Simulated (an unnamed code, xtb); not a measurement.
## Ligand exchange: C3H8 + BH(CH3)(NH2) → C2H7N + BH(CH3)2

Species: C3H8 (propane) `CCC`, singlet; BH(CH3)(NH2), singlet; C2H7N (ethanamine) `CCN`, singlet; BH(CH3)2, singlet. The partners trade CH3 for NH2: C–CH3 and B–NH2 bonds give way to C–NH2 and B–CH3.

Shapes, held fixed at every level: PBE0-D4/def2-TZVP. Flexible molecules stand in one conformer, not always the lowest. Programs: unnamed code, xtb 6.7.1, xtb 6.7.1 later snapshot. The zero-point and thermal change to 298 K, harmonic and unscaled (PBE0-D4/def2-TZVP), is -6.0 kJ/mol.

```csv
level,kind,ΔH(298 K) (kJ/mol),less CCSD(T)/CBS estimate,core time (sum over the molecules)
GFN1-xTB,semi-empirical,+112.3,-48.6,–
HF/def2-TZVPP,Hartree–Fock,+156.9,-4.0,–
SPW92/def2-TZVPP,LDA,+164.4,+3.5,8.8 s
B3LYP-D4/def2-TZVPP,global hybrid,+160.8,-0.1,25 s
wB97M-V/def2-TZVPP,range-separated hybrid,+160.1,-0.8,65 s
wB97X-V/def2-TZVPP,range-separated hybrid,+157.2,-3.7,48 s
MP2/def2-SVP,perturbation theory,+176.0,+15.1,–
CCSD(T)/def2-SVP,coupled cluster or CI,+173.1,+12.2,14 s
CCSD(T)/CBS estimate,coupled cluster or CI,+160.9,0.0,6.8 min
```

The highest level, CCSD(T)/CBS estimate, gives ΔH(298 K) = +160.9 kJ/mol; the levels span +112.3 to +176.0. The column of differences is taken from that level and isn't an error. No measured value is set beside it here. The CBS estimate extrapolates MP2 from def2-TZVPP and def2-QZVPP and adds CCSD(T) − MP2 in the triple-zeta set, cores frozen. Core time is wall time times threads, on shared x86 and Arm servers, and rough.

Cost, on various AMD EPYC, Arm Neoverse and Intel Xeon processors (where recorded): PBE0-D4/def2-TZVP vibrational analysis in the unnamed code (4 runs, 9 to 11 atoms), 47 s to 1.7 min each on 2 threads. The times give a sense of scale. Some hosts were shared, so the times are rough. The unnamed code was a development build.
